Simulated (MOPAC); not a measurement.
# C2H3ClF2 (1-chloro-1,1-difluoroethane), step by step

Wanted: energy and gradient (PM6-ORG), then energy and forces (PM6-ORG), then energy and forces (PM6-ORG), then energy and forces (PM6-ORG), then energy and gradient (PM6-ORG), then energy and forces (PM6-ORG), then energy and gradient (PM6-ORG) of C2H3ClF2 (1-chloro-1,1-difluoroethane). The setting varied is the solvent radius. 

Program for the calculation: MOPAC 23.2.5.

### 1 The system as given

C2H3ClF2 has 8 atoms, charge 0, and is taken as a singlet. As SMILES, `CC(F)(F)Cl`. The shape is that of a PBE0-D4/def2-TZVP optimisation.

Bond lengths: C1–C2 1.499 Å, C2–F3 1.343 Å, C2–F4 1.343 Å, C2–Cl5 1.781 Å, C1–H6 1.088 Å, C1–H7 1.091 Å, C1–H8 1.088 Å. Some angles: C1–C2–F3 111.0°, C1–C2–F4 111.0°, C1–C2–Cl5 112.0°, F3–C2–F4 106.8°, F3–C2–Cl5 107.9°, F4–C2–Cl5 107.9°, C2–C1–H6 109.7°, C2–C1–H7 108.3°, C2–C1–H8 109.7°, H6–C1–H7 109.7°.

### 2 Energy and forces at PM6-ORG (COSMO water, solvent radius 0.5 angstrom) (run 1)

File mol.mop:

```
GRADIENTS RSOLV=0.5 EPS=78.4 DISP 1SCF PM6-ORG AUX(PRECISION=6) THREADS=1
job C2H3ClF2
CC(F)(F)Cl
C     0.000000  0    0.000000  0    0.000000  0   0   0   0
C     1.498532  1    0.000000  0    0.000000  0   1   0   0
F     1.343008  1  111.016650  1    0.000000  0   2   1   0
F     1.343010  1  106.842790  1 -121.179990  1   2   3   1
Cl    1.781230  1  107.875660  1 -115.760950  1   2   3   4
H     1.088481  1  109.719510  1   60.413050  1   1   2   3
H     1.091248  1  109.724130  1  118.914840  1   1   6   2
H     1.088481  1  109.598630  1  120.546410  1   1   6   7
```

The run is started by

```
$ mopac mol.mop
```

mol.out:

```text
MOPAC v23.2.5
PM6-ORG CALCULATION RESULTS
[...]
           Empirical Formula: C2 H3 F2 Cl  =     8 atoms
      MOLECULAR POINT GROUP   :   Cs
[...]
     SCF FIELD WAS ACHIEVED
[...]
                              SUM =       -127.96739 KCAL/MOL = FINAL HEAT OF FORMATION
          VAN DER WAALS AREA      =        110.86 SQUARE ANGSTROMS
          TOTAL ENERGY            =      -1487.21856 EV
          ELECTRONIC ENERGY       =      -1279.51445 EV
          CORE-CORE REPULSION     =       -207.70411 EV
          DIELECTRIC ENERGY       =         -0.13981 EV
          COSMO AREA              =        110.86 SQUARE ANGSTROMS
          COSMO VOLUME            =         94.22 CUBIC ANGSTROMS
          GRADIENT NORM           =         31.72510          =       11.21652 PER ATOM
          IONIZATION POTENTIAL    =         11.983381 EV
          HOMO LUMO ENERGIES (EV) =        -11.983 -0.744
          NO. OF FILLED LEVELS    =         16
[...]
                             CARTESIAN COORDINATES
   1    C        0.000000000     0.000000000     0.000000000
   2    C        1.498532000     0.000000000     0.000000000
   3    F        1.980187356     1.253666067     0.000000000
   4    F        1.980190609    -0.601916061     1.099717191
   5   Cl        2.165685974    -0.842035679    -1.420796187
   6    H       -0.367270712     0.505913511    -0.891041318
   7    H       -0.343278733     0.528003979     0.891175464
   8    H       -0.367288455    -1.024521166     0.015699011
           Empirical Formula: C2 H3 F2 Cl  =     8 atoms
      MOLECULAR POINT GROUP   :   Cs
[...]
              NET ATOMIC CHARGES AND DIPOLE CONTRIBUTIONS
  ATOM NO.   TYPE          CHARGE      No. of ELECS.   s-Pop       p-Pop       d-Pop
    1          C          -0.236152        4.2362     0.99495     3.24120
    2          C           0.573231        3.4268     1.08159     2.34518
    3          F          -0.232039        7.2320     1.97814     5.25390
    4          F          -0.232049        7.2320     1.97814     5.25391
    5         Cl          -0.218177        7.2182     1.97487     5.23389     0.00942
    6          H           0.115324        0.8847     0.88468
    7          H           0.114246        0.8858     0.88575
    8          H           0.115616        0.8844     0.88438
 DIPOLE           X         Y         Z       TOTAL
 POINT-CHG.    -3.153     0.157     0.267     3.169
 HYBRID         0.364     0.201     0.339     0.537
 SUM           -2.789     0.358     0.607     2.877
[...]
 * JOB ENDED NORMALLY *
[...]
```

Wall time 0.04 s (1 thread of Arm Neoverse N1, shared host).

### 3 Energy and gradient at PM6-ORG (COSMO water, solvent radius 0.8 angstrom) (run 2)

File run.mop:

```
pm6-org gradients disp eps=78.4 rsolv=0.8 1scf threads=1 aux(precision=6)
C2H3ClF2 charge 0

C     0.000000  0    0.000000  0    0.000000  0   0   0   0
C     1.498532  1    0.000000  0    0.000000  0   1   0   0
F     1.343008  1  111.016650  1    0.000000  0   2   1   0
F     1.343010  1  106.842790  1 -121.179990  1   2   3   1
Cl    1.781230  1  107.875660  1 -115.760950  1   2   3   4
H     1.088481  1  109.719510  1   60.413050  1   1   2   3
H     1.091248  1  109.724130  1  118.914840  1   1   6   2
H     1.088481  1  109.598630  1  120.546410  1   1   6   7
```

The run is started by

```
$ mopac run.mop
```

run.out:

```text
MOPAC v23.2.5
PM6-ORG CALCULATION RESULTS
[...]
           Empirical Formula: C2 H3 F2 Cl  =     8 atoms
      MOLECULAR POINT GROUP   :   Cs
[...]
     SCF FIELD WAS ACHIEVED
[...]
                              SUM =       -127.90654 KCAL/MOL = FINAL HEAT OF FORMATION
          VAN DER WAALS AREA      =        109.76 SQUARE ANGSTROMS
          TOTAL ENERGY            =      -1487.21592 EV
          ELECTRONIC ENERGY       =      -1295.60897 EV
          CORE-CORE REPULSION     =       -191.60695 EV
          DIELECTRIC ENERGY       =         -0.13693 EV
          COSMO AREA              =        109.76 SQUARE ANGSTROMS
          COSMO VOLUME            =         95.41 CUBIC ANGSTROMS
          GRADIENT NORM           =         31.67806          =       11.19989 PER ATOM
          IONIZATION POTENTIAL    =         11.992392 EV
          HOMO LUMO ENERGIES (EV) =        -11.992 -0.756
          NO. OF FILLED LEVELS    =         16
[...]
                             CARTESIAN COORDINATES
   1    C        0.000000000     0.000000000     0.000000000
   2    C        1.498532000     0.000000000     0.000000000
   3    F        1.980187356     1.253666067     0.000000000
   4    F        1.980190609    -0.601916061     1.099717191
   5   Cl        2.165685974    -0.842035679    -1.420796187
   6    H       -0.367270712     0.505913511    -0.891041318
   7    H       -0.343278733     0.528003979     0.891175464
   8    H       -0.367288455    -1.024521166     0.015699011
           Empirical Formula: C2 H3 F2 Cl  =     8 atoms
      MOLECULAR POINT GROUP   :   Cs
[...]
              NET ATOMIC CHARGES AND DIPOLE CONTRIBUTIONS
  ATOM NO.   TYPE          CHARGE      No. of ELECS.   s-Pop       p-Pop       d-Pop
    1          C          -0.236715        4.2367     0.99502     3.24169
    2          C           0.572147        3.4279     1.08170     2.34615
    3          F          -0.231573        7.2316     1.97815     5.25343
    4          F          -0.231674        7.2317     1.97814     5.25353
    5         Cl          -0.217828        7.2178     1.97495     5.23345     0.00942
    6          H           0.115781        0.8842     0.88422
    7          H           0.114674        0.8853     0.88533
    8          H           0.115188        0.8848     0.88481
 DIPOLE           X         Y         Z       TOTAL
 POINT-CHG.    -3.150     0.162     0.267     3.166
 HYBRID         0.364     0.200     0.339     0.536
 SUM           -2.787     0.362     0.606     2.875
[...]
 * JOB ENDED NORMALLY *
[...]
```

Wall time 0.04 s (1 thread of Arm Neoverse N1, shared host).

Runs 3 to 4 aren't shown in full; the table further down has their settings and results.

### 4 Energy and forces at PM6-ORG (COSMO water, solvent radius 1.6 angstrom) (run 5)

File calc.mop:

```
PM6-ORG RSOLV=1.6 SINGLET EPS=78.4 GRADIENTS DISP 1SCF AUX(PRECISION=6) THREADS=1
job C2H3ClF2
CC(F)(F)Cl
C     0.000000  0    0.000000  0    0.000000  0   0   0   0
C     1.498532  1    0.000000  0    0.000000  0   1   0   0
F     1.343008  1  111.016650  1    0.000000  0   2   1   0
F     1.343010  1  106.842790  1 -121.179990  1   2   3   1
Cl    1.781230  1  107.875660  1 -115.760950  1   2   3   4
H     1.088481  1  109.719510  1   60.413050  1   1   2   3
H     1.091248  1  109.724130  1  118.914840  1   1   6   2
H     1.088481  1  109.598630  1  120.546410  1   1   6   7
```

The run is started by

```
$ mopac calc.mop
```

calc.out:

```text
MOPAC v23.2.5
PM6-ORG CALCULATION RESULTS
[...]
           Empirical Formula: C2 H3 F2 Cl  =     8 atoms
      MOLECULAR POINT GROUP   :   Cs
[...]
     SCF FIELD WAS ACHIEVED
[...]
                              SUM =       -127.87136 KCAL/MOL = FINAL HEAT OF FORMATION
          VAN DER WAALS AREA      =        111.67 SQUARE ANGSTROMS
          TOTAL ENERGY            =      -1487.21439 EV
          ELECTRONIC ENERGY       =      -1332.62414 EV
          CORE-CORE REPULSION     =       -154.59026 EV
          DIELECTRIC ENERGY       =         -0.13562 EV
          COSMO AREA              =        111.67 SQUARE ANGSTROMS
          COSMO VOLUME            =         99.83 CUBIC ANGSTROMS
          GRADIENT NORM           =         31.57595          =       11.16378 PER ATOM
          IONIZATION POTENTIAL    =         12.012817 EV
          HOMO LUMO ENERGIES (EV) =        -12.013 -0.779
          NO. OF FILLED LEVELS    =         16
[...]
                             CARTESIAN COORDINATES
   1    C        0.000000000     0.000000000     0.000000000
   2    C        1.498532000     0.000000000     0.000000000
   3    F        1.980187356     1.253666067     0.000000000
   4    F        1.980190609    -0.601916061     1.099717191
   5   Cl        2.165685974    -0.842035679    -1.420796187
   6    H       -0.367270712     0.505913511    -0.891041318
   7    H       -0.343278733     0.528003979     0.891175464
   8    H       -0.367288455    -1.024521166     0.015699011
           Empirical Formula: C2 H3 F2 Cl  =     8 atoms
      MOLECULAR POINT GROUP   :   Cs
[...]
              NET ATOMIC CHARGES AND DIPOLE CONTRIBUTIONS
  ATOM NO.   TYPE          CHARGE      No. of ELECS.   s-Pop       p-Pop       d-Pop
    1          C          -0.238484        4.2385     0.99530     3.24319
    2          C           0.569867        3.4301     1.08210     2.34803
    3          F          -0.231367        7.2314     1.97816     5.25321
    4          F          -0.231280        7.2313     1.97816     5.25312
    5         Cl          -0.216962        7.2170     1.97508     5.23246     0.00942
    6          H           0.116248        0.8838     0.88375
    7          H           0.114928        0.8851     0.88507
    8          H           0.117049        0.8830     0.88295
 DIPOLE           X         Y         Z       TOTAL
 POINT-CHG.    -3.157     0.151     0.262     3.171
 HYBRID         0.366     0.202     0.339     0.538
 SUM           -2.791     0.353     0.602     2.877
[...]
 * JOB ENDED NORMALLY *
[...]
```

Run time: 0.04 s. Hardware: 1 thread of Arm Neoverse N1, shared host.

Run 6 isn't shown in full; the table further down has it.

### 5 Energy and forces at PM6-ORG (COSMO water, solvent radius 3 angstrom) (run 7)

File job.mop:

```
PM6-ORG EPS=78.4 RSOLV=3.0 SINGLET 1SCF GRADIENTS DISP THREADS=1 AUX(PRECISION=6)
C2H3ClF2, PM6-ORG
CC(F)(F)Cl
C     0.000000  0    0.000000  0    0.000000  0   0   0   0
C     1.498532  1    0.000000  0    0.000000  0   1   0   0
F     1.343008  1  111.016650  1    0.000000  0   2   1   0
F     1.343010  1  106.842790  1 -121.179990  1   2   3   1
Cl    1.781230  1  107.875660  1 -115.760950  1   2   3   4
H     1.088481  1  109.719510  1   60.413050  1   1   2   3
H     1.091248  1  109.724130  1  118.914840  1   1   6   2
H     1.088481  1  109.598630  1  120.546410  1   1   6   7
```

The run is started by

```
$ mopac job.mop
```

job.out:

```text
MOPAC v23.2.5
PM6-ORG CALCULATION RESULTS
[...]
           Empirical Formula: C2 H3 F2 Cl  =     8 atoms
      MOLECULAR POINT GROUP   :   Cs
[...]
     SCF FIELD WAS ACHIEVED
[...]
                              SUM =       -127.94686 KCAL/MOL = FINAL HEAT OF FORMATION
          VAN DER WAALS AREA      =        130.19 SQUARE ANGSTROMS
          TOTAL ENERGY            =      -1487.21767 EV
          ELECTRONIC ENERGY       =      -1336.36821 EV
          CORE-CORE REPULSION     =       -150.84946 EV
          DIELECTRIC ENERGY       =         -0.13964 EV
          COSMO AREA              =        130.19 SQUARE ANGSTROMS
          COSMO VOLUME            =        116.18 CUBIC ANGSTROMS
          GRADIENT NORM           =         31.55524          =       11.15646 PER ATOM
          IONIZATION POTENTIAL    =         12.020566 EV
          HOMO LUMO ENERGIES (EV) =        -12.021 -0.787
          NO. OF FILLED LEVELS    =         16
[...]
                             CARTESIAN COORDINATES
   1    C        0.000000000     0.000000000     0.000000000
   2    C        1.498532000     0.000000000     0.000000000
   3    F        1.980187356     1.253666067     0.000000000
   4    F        1.980190609    -0.601916061     1.099717191
   5   Cl        2.165685974    -0.842035679    -1.420796187
   6    H       -0.367270712     0.505913511    -0.891041318
   7    H       -0.343278733     0.528003979     0.891175464
   8    H       -0.367288455    -1.024521166     0.015699011
           Empirical Formula: C2 H3 F2 Cl  =     8 atoms
      MOLECULAR POINT GROUP   :   Cs
[...]
              NET ATOMIC CHARGES AND DIPOLE CONTRIBUTIONS
  ATOM NO.   TYPE          CHARGE      No. of ELECS.   s-Pop       p-Pop       d-Pop
    1          C          -0.239041        4.2390     0.99541     3.24363
    2          C           0.569701        3.4303     1.08231     2.34799
    3          F          -0.231727        7.2317     1.97815     5.25357
    4          F          -0.231899        7.2319     1.97815     5.25375
    5         Cl          -0.216941        7.2169     1.97515     5.23237     0.00942
    6          H           0.117602        0.8824     0.88240
    7          H           0.115013        0.8850     0.88499
    8          H           0.117292        0.8827     0.88271
 DIPOLE           X         Y         Z       TOTAL
 POINT-CHG.    -3.170     0.153     0.253     3.184
 HYBRID         0.369     0.202     0.341     0.541
 SUM           -2.801     0.354     0.594     2.885
[...]
 * JOB ENDED NORMALLY *
[...]
```

Wall time 0.04 s (1 thread of Arm Neoverse N1, shared host).

### 6 The series

| run | level | solvent radius | heat of formation (kcal/mol) | dipole moment (D) | HOMO energy (eV) | LUMO energy (eV) | wall time |
| --- | --- | --- | --- | --- | --- | --- | --- |
| 1 | PM6-ORG (COSMO water, solvent radius 0.5 angstrom) | 0.5 | -127.97 | 2.88 | -11.98 | -0.74 | 0.04 s |
| 2 | PM6-ORG (COSMO water, solvent radius 0.8 angstrom) | 0.8 | -127.91 | 2.87 | -11.99 | -0.76 | 0.04 s |
| 3 | PM6-ORG (COSMO water, solvent radius 1 angstrom) | 1 | -127.86 | 2.87 | -12.00 | -0.77 | 0.04 s |
| 4 | PM6-ORG (COSMO water, solvent radius 1.3 angstrom) | 1.3 | -127.86 | 2.88 | -12.01 | -0.78 | 0.04 s |
| 5 | PM6-ORG (COSMO water, solvent radius 1.6 angstrom) | 1.6 | -127.87 | 2.88 | -12.01 | -0.78 | 0.04 s |
| 6 | PM6-ORG (COSMO water, solvent radius 2 angstrom) | 2 | -127.91 | 2.88 | -12.02 | -0.79 | 0.04 s |
| 7 | PM6-ORG (COSMO water, solvent radius 3 angstrom) | 3 | -127.95 | 2.88 | -12.02 | -0.79 | 0.04 s |

### 7 Results

```
                         quantity            value
     run 7, PM6-ORG: total energy     -54.65424 Eh
    run 7, PM6-ORG: dipole moment           2.88 D
      run 7, PM6-ORG: HOMO energy        -12.02 eV
      run 7, PM6-ORG: LUMO energy         -0.79 eV
    run 7, PM6-ORG: HOMO–LUMO gap         11.23 eV
run 7, PM6-ORG: dispersion energy    -50.83 kJ/mol
run 7, PM6-ORG: heat of formation  -127.9 kcal/mol
```

Over the runs the total energy spans 0.005 eV. All runs together took 0.28 s, the longest 0.04 s.
